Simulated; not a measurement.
# CH2F3S− (SMILES FC(F)F.[SH-]): a chain of runs

Aim: a series of 214 runs (CCSD(T)/pcseg-1, MP2/pcseg-1, rPW86-PBE-D4/pcseg-1, BLYP-D3(BJ)/pcseg-1, wB97X/pcseg-1, rPW86-PBE-D3(BJ)/pcseg-1, B3LYP-D3(BJ)/pcseg-1, HF/pcseg-1, and more) of CH2F3S and its partners. 

The calculation is run with an electronic-structure code.

### Step 1. The system as given

CH2F3S−: 7 atoms, total charge -1, spin state singlet. As SMILES, `FC(F)F.[SH-]`.

Bond lengths: F1–C2 1.328 Å, C2–F3 1.328 Å, C2–F4 1.328 Å, C2–H5 1.104 Å, S6–H7 1.346 Å. Angles: F1–C2–F3 108.4°, F1–C2–F4 108.4°, F3–C2–F4 108.4°, F1–C2–H5 110.5°, F3–C2–H5 110.5°, F4–C2–H5 110.5°.

### Step 2. A single-point energy at CCSD(T)/pcseg-1 (run 1)

The input, molecule.yaml:

```yaml
crystal:
  periodic: [false, false, false]
  atoms:
    - {symbol: F, position_ang: [-0.667670, -0.332390, 1.075060]}
    - {symbol: C, position_ang: [0.018950, 0.054610, 0.006800]}
    - {symbol: F, position_ang: [1.042420, -0.774930, -0.157420]}
    - {symbol: F, position_ang: [-0.771270, -0.038770, -1.056390]}
    - {symbol: H, position_ang: [0.377570, 1.091490, 0.131950]}
    - {symbol: S, position_ang: [3.360970, 0.608260, 0.999480]}
    - {symbol: H, position_ang: [3.616700, 1.294930, 2.128510]}
basis:
  gaussian: {orbitals: pcseg-1.json}
total_charge: -1
correlation: {method: ccsd_t, frozen_orbitals: {C: 1, F: 1, H: 0, S: 5}}
scf: {omitted_lower_state_checks: [cluster_reference, increment]}
```

The basis set pcseg-1 is read from a file made from the Basis Set Exchange's data (not shown).

Launch:

```
$ dft run molecule.yaml --threads 1 --pin off --max-ram 2610MiB --events-out events.jsonl --progress --plain --runs-dir runs
```

Output:

```text
Warning: RAYON_NUM_THREADS=1 ignored (pool sized by the plan → 1); use --threads N
Functional definition: HF
  name "HF"
  exchange = exact_x
  correlation = 0
these checks for a lower state are left out or cut short: cluster_reference, increment
811 factors; integrals over basis functions are off by at most 1.1e-3 eV
mean field evaluation 1: about -19989.6978 eV, gradient 4.3e1 eV
mean field evaluation 2: about -19989.8323 eV, gradient 4.3e1 eV
mean field evaluation 4: about -19994.1605 eV, gradient 3.2e0 eV
mean field evaluation 8: about -19994.2053 eV, gradient 2.1e-4 eV
mean field -19994.20532188 eV, -734.7734930199 hartree, gradient 3.0e-6 eV, S^2 0.000000; 0 other end points of the search recorded, 0 dependent functions left out
9 core orbitals not correlated: weight in the atoms' cores, before any rotation towards them, 1.000 or more for the frozen orbitals, at most 0.000 for the correlated occupied ones
reference -19994.20532188 eV, -734.7734930199 hartree; 17, 17 occupied and 58, 58 virtual orbitals, 811 factors
second order -22.18667315 eV of doubles, -0.00000000 eV of singles
cycle   1  -22.30077446 eV  change   -1.1e-1 eV  update   9.8e-2
cycle   2  -22.77097421 eV  change   -4.7e-1 eV  update   2.6e-2
cycle   3  -22.87872965 eV  change   -1.1e-1 eV  update   1.3e-2
cycle   4  -22.87440322 eV  change    4.3e-3 eV  update   2.3e-3
cycle   5  -22.87379118 eV  change    6.1e-4 eV  update   1.0e-3
cycle   6  -22.87390206 eV  change   -1.1e-4 eV  update   2.9e-4
cycle   7  -22.87371662 eV  change    1.9e-4 eV  update   9.8e-5
cycle   8  -22.87366817 eV  change    4.8e-5 eV  update   3.0e-5
cycle   9  -22.87368001 eV  change   -1.2e-5 eV  update   1.1e-5
perturbative correction -0.43677072 eV, -0.0160510277 hartree
Total energy: -20017.51577260 eV, -735.6301362835 hartree
Checks for a lower state left out: cluster_reference, increment
```

It took 18 s on 1 thread of Intel Xeon at 2.50GHz (Skylake/Cascade Lake), shared host; peak memory 0.29 GiB.

### Step 3. CHF3: the energy at CCSD(T)/pcseg-1 (run 2)

The input, input.yaml:

```yaml
crystal:
  periodic: [false, false, false]
  atoms:
    - {symbol: F, position_ang: [-0.667670, -0.332390, 1.075060]}
    - {symbol: C, position_ang: [0.018950, 0.054610, 0.006800]}
    - {symbol: F, position_ang: [1.042420, -0.774930, -0.157420]}
    - {symbol: F, position_ang: [-0.771270, -0.038770, -1.056390]}
    - {symbol: H, position_ang: [0.377570, 1.091490, 0.131950]}
basis:
  gaussian: {orbitals: pcseg-1.json}
correlation: {method: ccsd_t, frozen_orbitals: {C: 1, F: 1, H: 0}}
scf: {omitted_lower_state_checks: [cluster_reference, increment]}
```

The basis set pcseg-1 is read from a file made from the Basis Set Exchange's data (not shown).

Launch:

```
$ dft run input.yaml --threads 1 --pin off --max-ram 2610MiB --events-out events.jsonl --progress --plain --runs-dir runs
```

Output (excerpt; [...] marks lines left out):

```text
Warning: RAYON_NUM_THREADS=1 ignored (pool sized by the plan → 1); use --threads N
[... 2 set-up lines as earlier in the session ...]
[...]
590 factors; integrals over basis functions are off by at most 1.0e-3 eV
[...]
mean field -9161.40578398 eV, -336.6754527373 hartree, gradient 1.5e-6 eV, S^2 0.000000; 0 other end points of the search recorded, 0 dependent functions left out
4 core orbitals not correlated: weight in the atoms' cores, before any rotation towards them, 1.000 or more for the frozen orbitals, at most 0.000 for the correlated occupied ones
reference -9161.40578398 eV, -336.6754527373 hartree; 13, 13 occupied and 44, 44 virtual orbitals, 590 factors
second order -18.53889458 eV of doubles, -0.00000000 eV of singles
cycle   1  -18.30016990 eV  change    2.4e-1 eV  update   9.0e-2
[...]
cycle   9  -18.76689739 eV  change   -6.9e-6 eV  update   3.8e-6
perturbative correction -0.34923872 eV, -0.0128342861 hartree
Total energy: -9180.52192008 eV, -337.3779577818 hartree
Checks for a lower state left out: cluster_reference, increment
```

It took 6 s on 1 thread of Intel Xeon at 2.50GHz (Skylake/Cascade Lake), shared host; peak memory 0.16 GiB.

Runs 3 to 92 aren't shown in full; the table further down has their settings and results.

### Step 4. HS− among ghost functions: a single-point energy at B97M-V/pcseg-1 (with ghost functions) (run 93)

The input, input.yaml:

```yaml
crystal:
  periodic: [false, false, false]
  atoms:
    - {symbol: S, position_ang: [5.486150, 1.187910, 1.952170]}
    - {symbol: H, position_ang: [5.741880, 1.874590, 3.081200]}
basis:
  gaussian:
    orbitals: pcseg-1.json
    ghost_atoms: [{symbol: F, position_ang: [-0.667670, -0.332390, 1.075060]}, {symbol: C, position_ang: [0.018950, 0.054610, 0.006800]}, {symbol: F, position_ang: [1.042420, -0.774930, -0.157420]}, {symbol: F, position_ang: [-0.771270, -0.038770, -1.056390]}, {symbol: H, position_ang: [0.377570, 1.091490, 0.131950]}]
total_charge: -1
hamiltonian:
  xc: {name: B97M-V}
```

The basis set pcseg-1 is read from a file made from the Basis Set Exchange's data (not shown).

Launch:

```
$ dft run input.yaml --threads 1 --pin off --max-ram 2610MiB --events-out events.jsonl --progress --plain --runs-dir runs
```

Output (excerpt; [...] marks lines left out):

```text
Warning: RAYON_NUM_THREADS=1 ignored (pool sized by the plan → 1); use --threads N
Functional definition: B97M-V
  name "B97M-V"
[...]
  gx(w, u) = cx00 + cx01*u + cx02*u^2 + (cx10 + cx11*u)*w
  gss(w, u) = css00 + css02*u^2 + css10*w + (css32*w^3 + css42*w^4)*u^2
  gos(w, u) = cos00 + cos01*u + cos03*u^3 + cos10*w + cos32*w^3*u^2
[...]
      + integral(e_c_pw_mod_opposite_spin*gos(b97_w_opposite, b97_u_opposite)) + vv10(b, c)
727 factors; their error is unknown
[...]
mean field -10848.89215795 eV, -398.6894331613 hartree, gradient 2.9e-6 eV, S^2 0.000000; 0 other end points of the search recorded, 0 dependent functions left out
reference -10848.89220980 eV, -398.6894350669 hartree; 9, 9 occupied and 75, 75 virtual orbitals, 727 factors
Total energy: -10848.89220980 eV, -398.6894350669 hartree
```

Run time: 10 s. Hardware: 1 thread of Intel Xeon at 2.50GHz (Skylake/Cascade Lake), shared host; peak memory 0.16 GiB.

Runs 94 to 213 aren't shown in full; the table further down has their settings and results.

### Step 5. HS− among ghost functions: the energy at PBE0-D3(BJ)-ATM/cc-pVTZ (with ghost functions) (run 214)

The input, job.yaml:

```yaml
basis:
  gaussian:
    orbitals: cc-pVTZ
    ghost_atoms: [{symbol: F, position_ang: [-0.667670, -0.332390, 1.075060]}, {symbol: C, position_ang: [0.018950, 0.054610, 0.006800]}, {symbol: F, position_ang: [1.042420, -0.774930, -0.157420]}, {symbol: F, position_ang: [-0.771270, -0.038770, -1.056390]}, {symbol: H, position_ang: [0.377570, 1.091490, 0.131950]}]
crystal:
  periodic: [false, false, false]
  atoms:
    - symbol: S
      position_ang: [3.360970, 0.608260, 0.999480]
    - symbol: H
      position_ang: [3.616700, 1.294930, 2.128510]
hamiltonian:
  xc: pbe0
  dispersion: d3bjatm
magnetization:
  spin_polarized: false
total_charge: -1
```

Launch:

```
$ dft run job.yaml --threads 1 --pin off --max-ram 2610MiB --events-out events.jsonl --progress --plain --runs-dir runs
```

Output:

```text
Warning: RAYON_NUM_THREADS=1 ignored (pool sized by the plan → 1); use --threads N
Functional definition: PBE0
  name "PBE0"
  parameter a = 0.25
  parameter kappa = 0.804
  parameter beta = 0.06672455060314922
  exchange = (1 - a)*pbe_x(kappa = kappa, mu = beta*pi^2/3) + a*exact_x
  correlation = pbe_c(beta = beta)
957 factors; their error is unknown
mean field evaluation 1: about -10848.6084 eV, gradient 1.2e1 eV
mean field evaluation 2: about -10848.6519 eV, gradient 1.1e1 eV
mean field evaluation 4: about -10848.9147 eV, gradient 2.3e-1 eV
mean field evaluation 8: about -10848.9277 eV, gradient 9.7e-3 eV
mean field -10848.92773611 eV, -398.6907406349 hartree, gradient 4.2e-5 eV, S^2 0.000000; 0 other end points of the search recorded, 0 dependent functions left out
reference -10848.92776037 eV, -398.6907415263 hartree; 9, 9 occupied and 173, 173 virtual orbitals, 957 factors
Total energy: -10848.93593095 eV, -398.6910417896 hartree
```

Run time: 6.6 s. Hardware: 1 thread of Intel Xeon at 2.50GHz (Skylake/Cascade Lake), shared host; peak memory 0.3 GiB.

[end of part 1 of 2]
